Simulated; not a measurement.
**1T (CdI2-type) PtS₂: smallest direct gap on the k points sampled by level of theory**

No measured value is used here.

```json
[
 {"level (code)": "LDA+SOC", "value (eV)": "0.80", "cell (Å³/atom)": "18.26"},
 {"level (code)": "BLYP", "value (eV)": "0.89", "cell (Å³/atom)": "18.26"},
 {"level (code)": "PBEsol+SOC", "value (eV)": "___", "cell (Å³/atom)": "18.26"},
 {"level (code)": "RPBE", "value (eV)": "0.91", "cell (Å³/atom)": "18.26"},
 {"level (code)": "r²SCAN+SOC", "value (eV)": "___", "cell (Å³/atom)": "20.44"},
 {"level (code)": "r²SCANh", "value (eV)": "1.60", "cell (Å³/atom)": "18.26"},
 {"level (code)": "Hartree–Fock", "value (eV)": "7.77", "cell (Å³/atom)": "18.26"}
]
```

Question: Fill in the missing entries.

Answer: 
- PBEsol+SOC, value (eV): 0.84
- r²SCAN+SOC, value (eV): 1.43

At these levels the smallest gap is indirect and lower: LDA+SOC 0.51, BLYP 0.60, PBEsol+SOC 0.56, RPBE 0.63, r²SCAN+SOC 1.28, r²SCANh 1.18, Hartree–Fock 6.80 eV. Computed values are for a static lattice. Spin–orbit coupling is included only where a level's name says +SOC; with heavier elements it mostly lowers gaps and can invert bands.  r²SCAN+SOC: for a layered or molecular solid the relaxed cell lies over 5 % above the published volume, where the minimum can be shallow. r²SCAN+SOC: the cell comes from a level without a dispersion term, which matters for the spacing of layers, chains or molecules. All values are at the same published cell (atoms relaxed with PBEsol), except r²SCAN+SOC, which is at the level's own relaxed cell. Cutoffs and k meshes differ between the levels. The program's density-functional and Hartree–Fock values are scalar-relativistic unless marked +SOC, with PAW data made under PBE.
